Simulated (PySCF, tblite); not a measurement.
# C₂HF: bond homolysis

Wanted: bond homolysis for C₂HF (`C#CF`).

Computed with tblite 0.8.0 and PySCF 2.14.0 and routines of our own; the level stands in each step. Atoms count from 0.

1 further run of the same task is left out (for a known fault of the program).

### Step 1. The system as given

4 atoms, charge 0, multiplicity 1; geometry from: start built from the parent or by distance geometry.

### Step 2. Optimising the geometry with GFN2-xTB

The job: settings as JSON, then the geometry in Å.

```
{"job": {"kind": "relax", "xc": "GFN2-xTB", "basis": "xTB"}, "charge": 0, "multiplicity": 1}
C     -0.629800     0.022000    -0.020100
C      0.499100    -0.013000    -0.392900
F      1.817800    -0.071900    -0.772500
H     -1.666600     0.072500     0.268100
```

Started as:

```sh
$ OMP_NUM_THREADS=1 python redox_run.py task.json out
```

One launch serves the whole session: the jobs run in the order shown.

The program printed:

```text
step      E/eV     max force
  0    -256.36105    3.457
  1    -256.33089    6.409
  2    -256.52703    0.968
  3    -256.54018    0.347
  4    -256.54266    0.097
  5    -256.54280    0.037
  6    -256.54283    0.032
  7    -256.54306    0.059
  8    -256.54317    0.042
  9    -256.54319    0.013
 10    -256.54320    0.005
```

Relaxation path: (the energy doesn't fall at every step)

```tsv
step	energy from step 0 (eV)	largest force (eV/Å)
0	0.0000	3.4571
1	0.0302	6.4090
2	-0.1660	0.9677
3	-0.1791	0.3467
4	-0.1816	0.0973
5	-0.1818	0.0366
6	-0.1818	0.0316
7	-0.1820	0.0587
8	-0.1821	0.0424
9	-0.1821	0.0132
10	-0.1822	0.0052
```

Close pairs (by a distance rule), those that changed most:

```tsv
bond	before (Å)	after (Å)	change (Å)
C1–F2	1.374	1.283	-0.090
C0–H3	1.077	1.046	-0.031
C0–C1	1.189	1.192	+0.003
```

The final coordinates are the input of the step that follows.

### Step 3. Infrared spectrum with GFN2-xTB

The job: settings as JSON, then the geometry in Å.

```
{"job": {"kind": "ir", "xc": "GFN2-xTB", "basis": "xTB"}, "charge": 0, "multiplicity": 1}
C     -0.621687     0.027314    -0.038895
C      0.518984    -0.018547    -0.383520
F      1.746120    -0.067645    -0.755933
H     -1.622949     0.068423     0.261000
```

The program printed:

```text
mode    cm-1     km/mol
  1     266.2     18.21
  2     266.3     18.21
  3     626.5     14.63
  4     626.6     14.64
  5    1052.9    121.58
  6    2377.1    160.60
  7    3429.2     53.29
ZPE 51.708  H(298)-E 63.666  G(298)-E -6.520 kJ/mol  S 235.40 J/(mol K)
```

The strongest bands and the atoms that carry them (share of the mass-weighted mode):

```tsv
cm⁻¹	km/mol	atoms
266	18.2	C1 67 %, C0 23 %
266	18.2	C1 67 %, C0 23 %
626	14.6	H3 85 %
627	14.6	H3 85 %
1053	121.6	F2 55 %, C0 32 %, C1 10 %
2377	160.6	C1 61 %, C0 28 %
3429	53.3	H3 86 %, C0 13 %
```

### Step 4. Relaxing the molecule at PBE0-D3(BJ)/def2-SVP

The job: settings as JSON, then the geometry in Å.

```
{"job": {"xc": "PBE0", "basis": "def2-SVP", "d3": "d3bj", "grid": 1, "kind": "geom"}, "charge": 0, "multiplicity": 1}
C     -0.621687     0.027314    -0.038895
C      0.518984    -0.018547    -0.383520
F      1.746120    -0.067645    -0.755933
H     -1.622949     0.068423     0.261000
```

The program printed:

```text
step   0  E = -176.21887393  max force = 0.036816
step   1  E = -176.21974277  max force = 0.003280
step   2  E = -176.21858668  max force = 0.016107
step   3  E = -176.21924829  max force = 0.012077
step   4  E = -176.21949021  max force = 0.006216
step   5  E = -176.21968944  max force = 0.003543
step   6  E = -176.21984473  max force = 0.000496
step   7  E = -176.21985024  max force = 0.000275
optimisation converged
```

It took 3.9 s on 1 thread of INTEL XEON PLATINUM 8581C at 2.10GHz, shared host.

Relaxation path: (the energy doesn't fall at every step)

```tsv
step	energy from step 0 (eV)	largest force component (eV/Å)
0	0.0000	1.8932
1	-0.0236	0.1687
2	0.0078	0.8283
3	-0.0102	0.6210
4	-0.0168	0.3196
5	-0.0222	0.1822
6	-0.0264	0.0255
7	-0.0266	0.0141
```

Distances of close pairs at the start and the end, largest changes first:

```tsv
bond	before (Å)	after (Å)	change (Å)
C0–H3	1.046	1.073	+0.027
C1–F2	1.283	1.271	-0.013
C0–C1	1.192	1.204	+0.011
```

The end geometry stands in the next job.

```tsv
at the end point	value
point group (found at 0.08 Å tolerance)	Cinfv
rotational constants (GHz, main isotopes)	9.711, 9.711
dipole moment (D)	0.52
```

### Step 5. Harmonic vibrations (C₂HF): PBE0-D3(BJ)/def2-SVP

The job: settings as JSON, then the geometry in Å.

```
{"job": {"xc": "PBE0", "basis": "def2-SVP", "d3": "d3bj", "grid": 2, "kind": "hessian"}, "charge": 0, "multiplicity": 1}
C     -0.621109     0.035014    -0.052976
C      0.535891    -0.025824    -0.379758
F      1.756987    -0.089367    -0.725304
H     -1.651962     0.088234     0.239918
```

The program printed:

```text
coarse grid: 3880 points
cycle   1  E = -176.1576369490  dE =  4.307e-01  |g| = 4.308e-01  |ddm| = 2.373e+00
cycle   2  E = -176.0991820546  dE =  5.845e-02  |g| = 6.350e-01  |ddm| = 7.056e-01
cycle   3  E = -176.1886017530  dE = -8.942e-02  |g| = 1.602e-01  |ddm| = 5.512e-01
cycle   4  E = -176.1949994875  dE = -6.398e-03  |g| = 3.644e-02  |ddm| = 1.556e-01
cycle   5  E = -176.1952015920  dE = -2.021e-04  |g| = 7.209e-03  |ddm| = 2.607e-02
cycle   6  E = -176.1952128420  dE = -1.125e-05  |g| = 1.659e-03  |ddm| = 8.232e-03
cycle   7  E = -176.1952135284  dE = -6.864e-07  |g| = 1.111e-04  |ddm| = 1.493e-03
final grid: 39392 points
cycle   8  E = -176.2198442596  dE = -8.382e-06  |g| = 2.459e-03  |ddm| = 9.816e-03
cycle   9  E = -176.2198439794  dE =  2.802e-07  |g| = 2.912e-03  |ddm| = 4.550e-03
cycle  10  E = -176.2198457155  dE = -1.736e-06  |g| = 7.303e-04  |ddm| = 2.541e-03
cycle  11  E = -176.2198458214  dE = -1.060e-07  |g| = 2.101e-04  |ddm| = 7.102e-04
cycle  12  E = -176.2198458315  dE = -1.008e-08  |g| = 5.304e-05  |ddm| = 1.879e-04
cycle  13  E = -176.2198458321  dE = -6.476e-10  |g| = 3.690e-06  |ddm| = 3.766e-05
cycle  14  E = -176.2198458321  dE = -2.956e-12  |g| = 4.618e-07  |ddm| = 3.519e-06
converged SCF energy = -176.2198458321

mode    cm-1
  1     434.4
  2     434.4
  3     654.4
  4     654.4
  5    1120.5
  6    2358.0
  7    3507.5
ZPE 54.811  H(298)-E 65.699  G(298)-E -2.417 kJ/mol  S 228.46 J/(mol K)
```

Wall time 8.5 s (1 thread of INTEL XEON PLATINUM 8581C at 2.10GHz, shared host); peak memory 0.6 GiB.

Zero-point energy 54.81 kJ/mol (xTB gave 51.71).

### Step 6. Single point (C2HF): M06-2X/def2-TZVP

Geometry: PBE0-D3(BJ)/def2-SVP.

The job: settings as JSON, then the geometry in Å.

```
{"job": {"kind": "sp", "xc": "M06-2X", "basis": "def2-TZVP", "grid": 3}, "charge": 0, "multiplicity": 1}
C     -0.621109     0.035014    -0.052976
C      0.535891    -0.025824    -0.379758
F      1.756987    -0.089367    -0.725304
H     -1.651962     0.088234     0.239918
```

The program printed:

```text
coarse grid: 18136 points
cycle   1  E = -176.5186878605  dE =  4.992e-01  |g| = 4.261e-01  |ddm| = 2.781e+00
cycle   2  E = -176.5014832680  dE =  1.720e-02  |g| = 4.932e-01  |ddm| = 5.322e-01
cycle   3  E = -176.5512605236  dE = -4.978e-02  |g| = 1.034e-01  |ddm| = 2.939e-01
cycle   4  E = -176.5537814855  dE = -2.521e-03  |g| = 3.045e-02  |ddm| = 8.071e-02
cycle   5  E = -176.5539149559  dE = -1.335e-04  |g| = 7.435e-03  |ddm| = 2.347e-02
cycle   6  E = -176.5539243230  dE = -9.367e-06  |g| = 1.606e-03  |ddm| = 5.982e-03
final grid: 52312 points
cycle   7  E = -176.5543709536  dE = -4.160e-06  |g| = 2.008e-03  |ddm| = 1.396e-02
cycle   8  E = -176.5543696824  dE =  1.271e-06  |g| = 3.136e-03  |ddm| = 2.964e-03
cycle   9  E = -176.5543719786  dE = -2.296e-06  |g| = 2.152e-04  |ddm| = 1.776e-03
cycle  10  E = -176.5543719879  dE = -9.351e-09  |g| = 7.451e-05  |ddm| = 2.115e-04
converged SCF energy = -176.5543719879
```

Run time: 2.1 s. Hardware: 1 thread of INTEL XEON PLATINUM 8581C at 2.10GHz, shared host.

### Step 7. Geometry optimisation with GFN2-xTB

This step treats C₂F radical, labelled `[C]#CF` (the label fixes atoms and charge, not where charge and spin sit).

The job: settings as JSON, then the geometry in Å.

```
{"job": {"kind": "relax", "xc": "GFN2-xTB", "basis": "xTB"}, "charge": 0, "multiplicity": 2}
C     -0.604900     0.028900    -0.058300
C      0.525200    -0.017200    -0.402800
F      1.774400    -0.097000    -0.722100
```

The program printed:

```text
step      E/eV     max force
  0    -239.25274    1.428
  1    -239.21391    3.589
  2    -239.25999    0.159
  3    -239.26037    0.128
  4    -239.26234    0.409
  5    -239.26681    2.453
  6    -239.27505    1.411
  7    -239.28302    1.344
  8    -239.25705    0.875
  9    -239.29219    0.516
 10    -239.29368    0.242
 11    -239.29409    0.006
```

Step by step: (the energy doesn't fall at every step)

```tsv
step	energy from step 0 (eV)	largest force (eV/Å)
0	0.0000	1.4279
1	0.0388	3.5886
2	-0.0072	0.1588
3	-0.0076	0.1277
4	-0.0096	0.4088
5	-0.0141	2.4535
6	-0.0223	1.4112
7	-0.0303	1.3439
8	-0.0043	0.8755
9	-0.0395	0.5156
10	-0.0409	0.2417
11	-0.0414	0.0059
```

Close pairs (by a distance rule), those that changed most:

```tsv
bond	before (Å)	after (Å)	change (Å)
C0–C1	1.182	1.207	+0.024
C1–F2	1.292	1.287	-0.005
```

The next job starts from the end point, and lists it.

### Step 8. Infrared spectrum with GFN2-xTB

The job: settings as JSON, then the geometry in Å.

```
{"job": {"kind": "ir", "xc": "GFN2-xTB", "basis": "xTB"}, "charge": 0, "multiplicity": 2}
C     -0.581087    -0.006029     0.006834
C      0.503994     0.041204    -0.518843
F      1.771824    -0.120427    -0.671136
```

The program printed:

```text
mode    cm-1     km/mol
  1     344.8     32.03
  2    1066.0     26.45
  3    2140.0    693.98
ZPE 21.238  H(298)-E 32.194  G(298)-E -40.459 kJ/mol  S 243.68 J/(mol K)
```

The strongest bands and the atoms that carry them (share of the mass-weighted mode):

```tsv
cm⁻¹	km/mol	atoms
345	32.0	C1 65 %, C0 22 %, F2 13 %
1066	26.4	F2 52 %, C0 32 %, C1 16 %
2140	694.0	C1 60 %, C0 38 %
```

### Step 9. Optimising the geometry at PBE0-D3(BJ)/def2-SVP

This step treats C2F radical, labelled `[C]#CF` (the label fixes atoms and charge, not where charge and spin sit).

The job: settings as JSON, then the geometry in Å.

```
{"job": {"xc": "PBE0", "basis": "def2-SVP", "d3": "d3bj", "grid": 1, "kind": "geom"}, "charge": 0, "multiplicity": 2}
C     -0.581087    -0.006029     0.006834
C      0.503994     0.041204    -0.518843
F      1.771824    -0.120427    -0.671136
```

The program printed:

```text
step   0  E = -175.49564446  max force = 0.066053
step   1  E = -175.48866456  max force = 0.095367
step   2  E = -175.49793266  max force = 0.018565
step   3  E = -175.49843429  max force = 0.021071
step   4  E = -175.49667032  max force = 0.041107
step   5  E = -175.49853733  max force = 0.019946
step   6  E = -175.49896916  max force = 0.006136
step   7  E = -175.49898883  max force = 0.000764
step   8  E = -175.49899302  max force = 0.000482
step   9  E = -175.49899441  max force = 0.000203
optimisation converged
```

It took 8.3 s on 1 thread of INTEL XEON PLATINUM 8581C at 2.10GHz, shared host.

The steps of the relaxation: (the energy doesn't fall at every step)

```tsv
step	energy from step 0 (eV)	largest force component (eV/Å)
0	0.0000	3.3966
1	0.1899	4.9040
2	-0.0623	0.9547
3	-0.0759	1.0835
4	-0.0279	2.1138
5	-0.0787	1.0257
6	-0.0905	0.3155
7	-0.0910	0.0393
8	-0.0911	0.0248
9	-0.0912	0.0104
```

Distances of close pairs at the start and the end, largest changes first:

```tsv
bond	before (Å)	after (Å)	change (Å)
C0–C1	1.207	1.268	+0.061
C1–F2	1.287	1.262	-0.025
```

The final coordinates are the input of the step that follows.

```tsv
at the end point	value
point group (found at 0.08 Å tolerance)	Cs
rotational constants (GHz, main isotopes)	1354.6, 10.875, 10.788
dipole moment (D)	1.76
⟨S²⟩	0.771
```

### Step 10. Harmonic vibrations (C₂F radical): PBE0-D3(BJ)/def2-SVP

The job: settings as JSON, then the geometry in Å.

```
{"job": {"xc": "PBE0", "basis": "def2-SVP", "d3": "d3bj", "grid": 2, "kind": "hessian"}, "charge": 0, "multiplicity": 2}
C     -0.621587     0.010521    -0.001064
C      0.536878     0.033675    -0.516090
F      1.779440    -0.129448    -0.665991
```

The program printed:

```text
coarse grid: 3264 points
cycle   1  E = -175.4199467634  dE =  4.395e-01  |g| = 3.140e-01  |ddm| = 1.541e+00
cycle   2  E = -175.1983951548  dE =  2.216e-01  |g| = 7.103e-01  |ddm| = 1.110e+00
cycle   3  E = -175.4661177088  dE = -2.677e-01  |g| = 1.158e-01  |ddm| = 8.340e-01
cycle   4  E = -175.4716467239  dE = -5.529e-03  |g| = 5.235e-02  |ddm| = 1.401e-01
cycle   5  E = -175.4731150193  dE = -1.468e-03  |g| = 1.440e-02  |ddm| = 5.176e-02
cycle   6  E = -175.4735279016  dE = -4.129e-04  |g| = 8.380e-03  |ddm| = 4.288e-02
cycle   7  E = -175.4739005033  dE = -3.726e-04  |g| = 4.095e-03  |ddm| = 7.143e-02
cycle   8  E = -175.4739948446  dE = -9.434e-05  |g| = 3.005e-03  |ddm| = 3.781e-02
cycle   9  E = -175.4740454095  dE = -5.056e-05  |g| = 2.177e-03  |ddm| = 2.831e-02
cycle  10  E = -175.4740909611  dE = -4.555e-05  |g| = 7.824e-04  |ddm| = 4.286e-02
cycle  11  E = -175.4740976969  dE = -6.736e-06  |g| = 3.939e-04  |ddm| = 1.583e-02
final grid: 34024 points
cycle  12  E = -175.4989605534  dE = -6.148e-06  |g| = 1.591e-03  |ddm| = 4.500e-03
cycle  13  E = -175.4989600632  dE =  4.902e-07  |g| = 2.213e-03  |ddm| = 2.939e-03
cycle  14  E = -175.4989618684  dE = -1.805e-06  |g| = 3.259e-04  |ddm| = 1.651e-03
cycle  15  E = -175.4989619377  dE = -6.926e-08  |g| = 2.593e-04  |ddm| = 5.422e-04
cycle  16  E = -175.4989619936  dE = -5.594e-08  |g| = 1.064e-04  |ddm| = 4.121e-04
cycle  17  E = -175.4989620540  dE = -6.042e-08  |g| = 5.177e-05  |ddm| = 7.347e-04
cycle  18  E = -175.4989620735  dE = -1.949e-08  |g| = 3.172e-05  |ddm| = 3.968e-04
cycle  19  E = -175.4989620854  dE = -1.190e-08  |g| = 2.859e-05  |ddm| = 2.510e-04
cycle  20  E = -175.4989621124  dE = -2.695e-08  |g| = 2.305e-05  |ddm| = 6.298e-04
cycle  21  E = -175.4989621493  dE = -3.696e-08  |g| = 1.522e-05  |ddm| = 1.261e-03
cycle  22  E = -175.4989621597  dE = -1.034e-08  |g| = 1.165e-05  |ddm| = 6.248e-04
cycle  23  E = -175.4989621632  dE = -3.553e-09  |g| = 9.678e-06  |ddm| = 3.106e-04
cycle  24  E = -175.4989621643  dE = -1.092e-09  |g| = 8.109e-06  |ddm| = 1.133e-04
cycle  25  E = -175.4989621660  dE = -1.684e-09  |g| = 8.242e-06  |ddm| = 2.780e-04
cycle  26  E = -175.4989621666  dE = -5.452e-10  |g| = 3.237e-06  |ddm| = 1.276e-04
cycle  27  E = -175.4989621668  dE = -2.544e-10  |g| = 2.224e-06  |ddm| = 1.340e-04
cycle  28  E = -175.4989621668  dE = -2.694e-11  |g| = 8.540e-07  |ddm| = 3.839e-05
converged SCF energy = -175.4989621668

mode    cm-1
  1     426.3
  2    1014.7
  3    1750.7
ZPE 19.091  H(298)-E 29.850  G(298)-E -42.284 kJ/mol  S 241.94 J/(mol K)
```

Run time: 11 s. Hardware: 1 thread of INTEL XEON PLATINUM 8581C at 2.10GHz, shared host; peak memory 0.61 GiB.

Zero-point energy 19.09 kJ/mol (xTB gave 21.24).

### Step 11. Single point (C₂F radical): M06-2X/def2-TZVP

Geometry: PBE0-D3(BJ)/def2-SVP.

The job: settings as JSON, then the geometry in Å.

```
{"job": {"kind": "sp", "xc": "M06-2X", "basis": "def2-TZVP", "grid": 3}, "charge": 0, "multiplicity": 2}
C     -0.621587     0.010521    -0.001064
C      0.536878     0.033675    -0.516090
F      1.779440    -0.129448    -0.665991
```

The program printed:

```text
coarse grid: 15664 points
cycle   1  E = -175.7774469779  dE =  4.819e-01  |g| = 3.246e-01  |ddm| = 1.215e+00
cycle   2  E = -175.7393184548  dE =  3.813e-02  |g| = 4.445e-01  |ddm| = 5.420e-01
cycle   3  E = -175.8288515588  dE = -8.953e-02  |g| = 4.993e-02  |ddm| = 2.999e-01
cycle   4  E = -175.8301308114  dE = -1.279e-03  |g| = 3.318e-02  |ddm| = 6.787e-02
cycle   5  E = -175.8307279027  dE = -5.971e-04  |g| = 1.032e-02  |ddm| = 2.951e-02
cycle   6  E = -175.8309325995  dE = -2.047e-04  |g| = 5.702e-03  |ddm| = 1.947e-02
cycle   7  E = -175.8311227108  dE = -1.901e-04  |g| = 3.987e-03  |ddm| = 2.434e-02
cycle   8  E = -175.8312619500  dE = -1.392e-04  |g| = 3.236e-03  |ddm| = 2.253e-02
cycle   9  E = -175.8313676523  dE = -1.057e-04  |g| = 2.716e-03  |ddm| = 2.069e-02
cycle  10  E = -175.8315516368  dE = -1.840e-04  |g| = 1.965e-03  |ddm| = 5.259e-02
cycle  11  E = -175.8315921497  dE = -4.051e-05  |g| = 1.179e-03  |ddm| = 2.095e-02
cycle  12  E = -175.8316131201  dE = -2.097e-05  |g| = 7.573e-04  |ddm| = 1.896e-02
cycle  13  E = -175.8316194895  dE = -6.369e-06  |g| = 3.584e-04  |ddm| = 1.288e-02
final grid: 42504 points
cycle  14  E = -175.8318988048  dE = -5.292e-06  |g| = 8.256e-04  |ddm| = 6.341e-03
cycle  15  E = -175.8318994792  dE = -6.745e-07  |g| = 8.627e-04  |ddm| = 1.445e-03
cycle  16  E = -175.8318999718  dE = -4.926e-07  |g| = 3.405e-04  |ddm| = 6.915e-04
cycle  17  E = -175.8319004946  dE = -5.227e-07  |g| = 3.315e-04  |ddm| = 1.083e-03
cycle  18  E = -175.8319008574  dE = -3.628e-07  |g| = 2.480e-04  |ddm| = 8.184e-04
cycle  19  E = -175.8319017643  dE = -9.069e-07  |g| = 1.961e-04  |ddm| = 2.606e-03
cycle  20  E = -175.8319025110  dE = -7.467e-07  |g| = 1.239e-04  |ddm| = 3.182e-03
cycle  21  E = -175.8319028650  dE = -3.540e-07  |g| = 5.577e-05  |ddm| = 2.927e-03
cycle  22  E = -175.8319029203  dE = -5.537e-08  |g| = 2.255e-05  |ddm| = 1.339e-03
cycle  23  E = -175.8319029242  dE = -3.835e-09  |g| = 1.318e-05  |ddm| = 2.125e-04
converged SCF energy = -175.8319029242
```

It took 6 s on 1 thread of INTEL XEON PLATINUM 8581C at 2.10GHz, shared host.

### Step 12. Bond homolysis: M06-2X/def2-TZVP

This step combines the energies above: geometries from PBE0-D3(BJ)/def2-SVP, zero-point and thermal terms from PBE0-D3(BJ)/def2-SVP.

The job: settings as JSON, then the geometry in Å.

```
{"job": {"kind": "bd", "cap": 8, "geom": {"xc": "PBE0", "basis": "def2-SVP", "d3": "d3bj", "grid": 1}, "hess": 1, "level": {"xc": "M06-2X", "basis": "def2-TZVP", "grid": 3}}, "charge": 0, "multiplicity": 1}
C     -0.621109     0.035014    -0.052976
C      0.535891    -0.025824    -0.379758
F      1.756987    -0.089367    -0.725304
H     -1.651962     0.088234     0.239918
```

Output (the driver's rows laid out field by field):

```text
homolysis bond by bond, M06-2X/def2-TZVP // PBE0-D3(BJ)/def2-SVP

row 1
  atoms                   0 3
  elements                C H
  length                  1.073
  fragments               formula C2F, charge 0, multiplicity 2, smiles [C]#CF, kept yes, pieces 1, point_group Cs, largest_spin C 0.587; formula H, charge 0, multiplicity 2, smiles [H], kept yes, pieces 1
  electronic              588.96
  zero_kelvin             553.24
  enthalpy                559.3
  free_energy             521.08

row 2
  atoms                   1 2
  elements                C F
  length                  1.2706
  fragments               formula C2H, charge 0, multiplicity 2, smiles [C]#C, kept yes, pieces 1, point_group Cinfv, largest_spin C 1.187; formula F, charge 0, multiplicity 2, smiles [F], kept yes, pieces 1
  electronic              561.2
  zero_kelvin             546.28
  enthalpy                551.28
  free_energy             509.25
```

Run time: 53 s. Hardware: 1 thread of INTEL XEON PLATINUM 8581C at 2.10GHz, shared host.

Some single points behind these values are not shown above.

Dissociation energies (kJ/mol, gas phase, 298 K for the thermal columns):

```tsv
bond	fragments	electronic	enthalpy	free energy
C0–H3	[C]#CF + [H]	589.0	559.3	521.1
C1–F2	[C]#C + [F]	561.2	551.3	509.2
```

### Step 13. Single point (C₂HF): r2SCAN/ma-def2-TZVP

Geometry: PBE0-D3(BJ)/def2-SVP.

The job: settings as JSON, then the geometry in Å.

```
{"job": {"kind": "sp", "xc": "r2SCAN", "basis": "ma-def2-TZVP", "grid": 2, "scf": {"level_shift": 0.3, "max_cycle": 100}}, "charge": 0, "multiplicity": 1}
C     -0.621109     0.035014    -0.052976
C      0.535891    -0.025824    -0.379758
F      1.756987    -0.089367    -0.725304
H     -1.651962     0.088234     0.239918
```

The program printed:

```text
final grid: 39392 points
cycle   1  E = -176.4863767277  dE =  4.297e-01  |g| = 4.511e-01  |ddm| = 1.977e+00
cycle   2  E = -176.4977984490  dE = -1.142e-02  |g| = 4.072e-01  |ddm| = 6.014e-01
cycle   3  E = -176.5269842873  dE = -2.919e-02  |g| = 6.916e-02  |ddm| = 1.909e-01
cycle   4  E = -176.5280022022  dE = -1.018e-03  |g| = 1.325e-02  |ddm| = 6.266e-02
cycle   5  E = -176.5280565592  dE = -5.436e-05  |g| = 5.938e-03  |ddm| = 2.716e-02
cycle   6  E = -176.5280642783  dE = -7.719e-06  |g| = 3.206e-03  |ddm| = 8.575e-03
cycle   7  E = -176.5280665671  dE = -2.289e-06  |g| = 1.098e-03  |ddm| = 3.541e-03
cycle   8  E = -176.5280669626  dE = -3.955e-07  |g| = 2.031e-04  |ddm| = 1.752e-03
cycle   9  E = -176.5280669973  dE = -3.466e-08  |g| = 8.012e-05  |ddm| = 6.731e-04
cycle  10  E = -176.5280670041  dE = -6.824e-09  |g| = 3.779e-05  |ddm| = 1.965e-04
level shift removed, Fock matrix diagonalised once more
converged SCF energy = -176.5280670041
```

Run time: 3.6 s. Hardware: 1 thread of INTEL XEON PLATINUM 8581C at 2.10GHz, shared host.

(Part 1 of 2 ends here.)

Hardware for the timed runs behind this: one thread of various Arm Neoverse and Intel Xeon processors. The machines were shared with other jobs.
